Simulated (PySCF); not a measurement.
NO, SMILES O=[N] (connectivity only; charge and spin as stated), charge +1, multiplicity 1. Atoms are numbered in the order given.

```xyz
2

N      0.0000     0.0000    -0.5620
O      0.0000     0.0000     0.4918
```
Charge +1, spin multiplicity 1.

The structure is a stationary point at PBE0-D3(BJ)/def2-TZVPD.

The numbers are results of PySCF with B3LYP/def2-TZVPD, not measurements.

Mulliken values depend strongly on the basis, most of all with diffuse functions as here. Atomic charges (e):

```json
[
 {"atom": "N1", "Mulliken": "0.72", "IAO": "___", "meta-Löwdin": "0.63"},
 {"atom": "O2", "Mulliken": "0.28", "IAO": "___", "meta-Löwdin": "0.37"}
]
```

Problem. What belongs in the gaps? (The exact figures need the calculation; the answer reports its results.)

Solution. 
- N1, IAO: 0.65
- O2, IAO: 0.35
